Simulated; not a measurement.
Born–Oppenheimer molecular dynamics of CH3F + H4Si (10 atoms, charge 0, multiplicity 1). It starts from a relaxed structure.

Level of theory: RKS CAM-B3LYP-D4/STO-3G.

```
ensemble                      : NVE (velocity Verlet)
time step                     : 0.5 fs
steps asked                   : 266
starting velocities drawn for : 200 K
masses                        : H 3.016 u
seed                          : 79577
```

Frames 10 fs apart, positions in Å, forces in eV/Å.

Velocities at 0.0 fs (Å/ps):

```
Si -0.83 -0.77 3.86
H -4.61 8.37 -3.24
H 2.49 12.52 2.65
H -6.95 -7.61 0.75
H 8.77 -0.83 -11.64
C 5.93 -3.34 -3.56
F 0.90 0.91 -2.75
H -9.61 1.01 2.62
H 1.30 0.37 4.33
H -12.93 0.88 0.08
```

```xyz
10
Properties=species:S:1:pos:R:3:forces:R:3 time_fs=0.0 energy_less_start_eV=0.000 T=200
Si -0.113 -0.049 -1.740 0.00 0.00 0.00
H -0.061 -0.532 -3.094 0.00 0.00 0.00
H 1.238 0.076 -1.268 0.00 0.00 0.00
H -0.839 -1.013 -0.961 0.00 0.00 0.00
H -0.781 1.222 -1.751 0.00 0.00 0.00
C 0.122 0.032 1.796 0.01 0.00 -0.01
F -0.237 0.893 0.745 0.00 0.00 0.00
H 1.215 -0.167 1.788 0.00 0.00 0.00
H -0.405 -0.942 1.706 0.00 0.00 0.00
H -0.141 0.478 2.778 0.00 0.00 0.00
10
Properties=species:S:1:pos:R:3:forces:R:3 time_fs=10.0 energy_less_start_eV=0.143 T=62
Si -0.119 -0.059 -1.705 -0.01 0.75 -0.69
H -0.091 -0.464 -3.089 0.25 -0.38 0.17
H 1.229 0.171 -1.251 -0.07 -0.42 0.01
H -0.876 -1.044 -0.973 0.15 0.22 0.07
H -0.728 1.239 -1.839 -0.28 -0.14 0.48
C 0.125 0.026 1.779 1.00 -0.44 -0.59
F -0.224 0.895 0.720 0.15 -0.46 0.10
H 1.256 -0.172 1.815 -1.35 0.37 -0.03
H -0.389 -0.959 1.715 0.08 0.06 -0.39
H -0.212 0.461 2.719 0.08 0.45 0.87
10
Properties=species:S:1:pos:R:3:forces:R:3 time_fs=20.0 energy_less_start_eV=0.080 T=123
Si -0.125 -0.047 -1.690 0.04 0.35 -0.42
H -0.054 -0.501 -3.049 0.11 -0.23 -0.08
H 1.214 0.150 -1.226 0.16 -0.25 0.08
H -0.879 -1.023 -0.959 0.02 0.02 0.16
H -0.759 1.229 -1.797 -0.27 0.10 0.23
C 0.122 0.023 1.761 -1.57 0.75 0.82
F -0.205 0.877 0.698 -0.07 0.12 -0.19
H 1.182 -0.123 1.834 1.65 -0.24 0.00
H -0.354 -0.967 1.627 -0.15 -0.11 0.12
H -0.213 0.482 2.742 0.09 -0.51 -0.72
10
Properties=species:S:1:pos:R:3:forces:R:3 time_fs=30.0 energy_less_start_eV=0.075 T=127
Si -0.129 -0.025 -1.689 0.12 -0.44 0.33
H 0.010 -0.596 -3.014 -0.25 0.36 0.11
H 1.223 0.058 -1.185 -0.22 0.19 -0.12
H -0.868 -0.986 -0.910 0.06 0.02 -0.15
H -0.856 1.228 -1.686 0.33 -0.20 -0.31
C 0.106 0.031 1.759 0.92 -0.42 -0.28
F -0.190 0.865 0.671 -0.21 0.39 0.20
H 1.225 -0.094 1.839 -0.63 -0.07 0.01
H -0.347 -0.974 1.573 0.09 0.19 0.37
H -0.244 0.447 2.729 -0.23 -0.02 -0.16
10
Properties=species:S:1:pos:R:3:forces:R:3 time_fs=40.0 energy_less_start_eV=0.129 T=76
Si -0.130 -0.016 -1.679 0.01 -0.79 0.60
H 0.006 -0.604 -2.976 -0.24 0.23 -0.38
H 1.202 0.019 -1.168 0.29 0.39 -0.01
H -0.852 -0.960 -0.888 -0.19 -0.30 -0.02
H -0.876 1.200 -1.661 0.17 0.36 -0.39
C 0.116 0.027 1.742 0.81 -0.31 -0.72
F -0.183 0.869 0.652 -0.01 0.02 0.37
H 1.233 -0.096 1.857 -0.75 0.13 0.04
H -0.329 -0.973 1.604 0.02 -0.34 -0.29
H -0.318 0.405 2.664 -0.12 0.62 0.82
10
Properties=species:S:1:pos:R:3:forces:R:3 time_fs=50.0 energy_less_start_eV=0.081 T=122
Si -0.130 -0.030 -1.651 -0.08 0.06 -0.25
H -0.067 -0.534 -3.011 0.05 0.05 0.32
H 1.230 0.088 -1.169 -0.25 -0.01 -0.22
H -0.875 -1.001 -0.884 0.10 0.13 -0.13
H -0.827 1.239 -1.746 0.25 -0.30 0.14
C 0.124 0.012 1.715 -1.99 0.63 1.21
F -0.177 0.875 0.648 0.08 -0.16 -0.12
H 1.186 -0.079 1.891 1.27 0.01 0.06
H -0.287 -1.014 1.570 -0.02 0.22 -0.18
H -0.357 0.448 2.657 0.59 -0.64 -0.84
10
Properties=species:S:1:pos:R:3:forces:R:3 time_fs=60.0 energy_less_start_eV=0.128 T=76
Si -0.132 -0.045 -1.630 -0.02 0.54 -0.63
H -0.129 -0.466 -2.995 0.25 -0.50 -0.21
H 1.222 0.158 -1.223 0.26 -0.35 0.08
H -0.884 -1.023 -0.903 0.00 0.02 0.21
H -0.733 1.236 -1.792 -0.42 0.28 0.46
C 0.097 0.014 1.722 1.33 -0.03 -0.48
F -0.169 0.876 0.641 -0.12 0.03 -0.02
H 1.212 -0.039 1.908 -0.70 -0.06 -0.19
H -0.262 -1.015 1.490 -0.11 0.18 0.31
H -0.350 0.420 2.638 -0.48 -0.11 0.46
10
Properties=species:S:1:pos:R:3:forces:R:3 time_fs=70.0 energy_less_start_eV=0.068 T=134
Si -0.134 -0.042 -1.631 0.15 0.49 -0.61
H -0.124 -0.521 -3.000 0.00 -0.01 0.27
H 1.254 0.123 -1.264 -0.23 -0.31 0.07
H -0.879 -1.023 -0.874 0.19 0.23 0.01
H -0.736 1.274 -1.708 -0.09 -0.39 0.12
C 0.103 0.028 1.721 0.53 -0.34 -0.46
F -0.166 0.878 0.634 -0.15 0.28 0.21
H 1.206 -0.020 1.899 -0.35 -0.03 0.10
H -0.263 -0.985 1.481 0.08 -0.37 -0.02
H -0.408 0.330 2.645 -0.13 0.46 0.30
10
Properties=species:S:1:pos:R:3:forces:R:3 time_fs=80.0 energy_less_start_eV=0.109 T=95
Si -0.131 -0.027 -1.648 0.14 -0.47 0.34
H -0.118 -0.595 -2.962 -0.24 0.20 -0.32
H 1.251 0.004 -1.277 0.12 0.21 0.12
H -0.831 -0.971 -0.830 -0.10 -0.15 0.01
H -0.784 1.245 -1.594 0.01 0.16 -0.42
C 0.114 0.020 1.705 -2.00 -0.01 0.98
F -0.170 0.891 0.637 0.11 -0.04 0.35
H 1.177 -0.011 1.925 0.95 0.06 0.22
H -0.230 -1.016 1.476 0.17 0.18 -0.13
H -0.460 0.326 2.653 0.83 -0.14 -1.15
10
Properties=species:S:1:pos:R:3:forces:R:3 time_fs=90.0 energy_less_start_eV=0.139 T=66
Si -0.124 -0.026 -1.657 -0.20 -0.60 0.38
H -0.177 -0.601 -2.984 -0.08 0.31 0.09
H 1.261 -0.057 -1.263 -0.06 0.42 -0.13
H -0.804 -0.952 -0.795 -0.12 -0.13 -0.21
H -0.821 1.238 -1.596 0.37 -0.07 -0.38
C 0.089 0.004 1.707 1.72 0.28 -0.71
F -0.170 0.904 0.655 0.11 -0.16 -0.04
H 1.187 0.013 1.972 -0.60 -0.04 -0.27
H -0.173 -1.038 1.435 -0.28 0.04 0.10
H -0.436 0.354 2.581 -0.86 -0.06 1.16
10
Properties=species:S:1:pos:R:3:forces:R:3 time_fs=100.0 energy_less_start_eV=0.039 T=162
Si -0.122 -0.044 -1.655 -0.31 0.01 -0.06
H -0.256 -0.527 -3.001 0.25 -0.20 -0.06
H 1.265 0.000 -1.282 0.00 0.10 -0.15
H -0.816 -0.976 -0.813 -0.09 -0.04 -0.05
H -0.764 1.238 -1.702 0.10 0.11 0.18
C 0.100 0.015 1.710 0.10 -0.14 0.53
F -0.164 0.911 0.671 0.01 0.21 -0.32
H 1.185 0.031 1.983 -0.29 -0.03 -0.04
H -0.174 -1.025 1.418 0.05 0.14 0.06
H -0.497 0.297 2.611 0.18 -0.15 -0.10
10
Properties=species:S:1:pos:R:3:forces:R:3 time_fs=110.0 energy_less_start_eV=0.139 T=66
Si -0.131 -0.062 -1.655 -0.10 0.68 -0.76
H -0.264 -0.504 -3.021 0.27 -0.33 0.11
H 1.264 0.084 -1.342 -0.02 -0.35 0.07
H -0.852 -1.008 -0.848 0.07 0.15 0.10
H -0.677 1.265 -1.762 -0.24 -0.11 0.43
C 0.112 0.024 1.733 -2.00 -0.10 0.17
F -0.157 0.924 0.677 0.03 -0.07 0.42
H 1.161 0.041 2.000 1.01 0.06 0.40
H -0.164 -0.998 1.411 0.23 -0.25 -0.12
H -0.536 0.206 2.652 0.76 0.32 -0.83
```

Of the whole run (133 fs, mean temperature of the second half 105 K): The conserved energy stayed within 0.059 meV per atom of its start (net change 0.043 meV per atom), so the integration is sound. The temperature averaged 0.52 of the 200 K drawn at the start: a run that starts near a minimum puts about half its kinetic energy into the potential. A run of 0.13 ps of so small a system gives no equilibrium averages. Limits of this set-up: minimal basis.

Time of the run: 13 min on 1 thread of AMD EPYC (Zen 3) (shared host), peak memory 0.099 GiB.
